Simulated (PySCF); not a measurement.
C₃H₃O (doublet state).
Geometry (PBE0-D3(BJ)/def2-SVP, Å), atoms numbered from 1 in this order:
```
atom  x, y, z in Å
C1     1.2428   -0.2046   -0.0522
C2    -0.0230    0.0305    0.1242
C3    -1.3892    0.2689    0.3219
O4    -2.0679    1.0063   -0.3939
H5     2.0150    0.4172    0.4215
H6     1.5914   -1.0288   -0.6900
H7    -1.8373   -0.2655    1.1925
```

The hyperfine couplings belong to this conformer and change with its torsions.

The species is `C=[C]C=O` [radical].

The calculation used UKS B3LYP, IGLO-III on C O, pcH-1 on H, non-relativistic, mean-field spin-orbit, GIAO (PySCF 2.14.0). Geometry: PBE0-D3(BJ)/def2-SVP; no solvent, vibrations or thermal averaging. Stability of the SCF solution: not tested.

(1) The isotropic 13C couplings are +53.6, -45.7, -40.2 MHz. Assign them to C1; C2; C3.

(2) The isotropic 1H couplings, averaged over equivalent nuclei, are +138.6, -1.1 MHz. Assign them to H5/H6; H7.

Results:

(1) 
```
site  a_iso (MHz)  ρ(0) (bohr⁻³)                 position  distance from C2 (Å)  spin population  largest |T| (MHz)
  C1        -45.7        -0.0407           1 bond from C2                  1.30            -0.13               12.6
  C2        +53.6        +0.0477  largest spin population                  0.00            +0.72              109.9
  C3        -40.2        -0.0358           1 bond from C2                  1.40            -0.09               11.2
```

(2) 
```tsv
site	a_iso (MHz)	ρ(0) (bohr⁻³)	position	distance from C2 (Å)	bound to	spin population there	largest |T| (MHz)
H5/H6	+138.6	+0.0310	2 bonds from C2, on C1 of spin population -0.13	2.10	C1	-0.13	6.6
H7	-1.1	-0.0002	2 bonds from C2	2.13	C3	-0.09	7.7
```

ρ(0) is the spin density at the nucleus and T the dipolar tensor; entries for several nuclei are means. The largest Mulliken spin populations are on C2 (+0.72), O4 (+0.38), C1 (-0.13) and C3 (-0.09). The positive populations add up to 1.22 and the negative ones to -0.22, together 2S = 1.

β density exceeds α density at some nuclei, such as C1 (-0.0407) and C3 (-0.0358), spin density in bohr⁻³. In a single determinant that takes different orbitals for the two spins, that is spin polarisation.

Nuclei that the bonding pattern makes equivalent are averaged, as if the motion that swaps them (rotation, inversion, ring flip) were fast.

Hardware: one thread of an x86-64 server (shared host). Cost: 22 s wall.
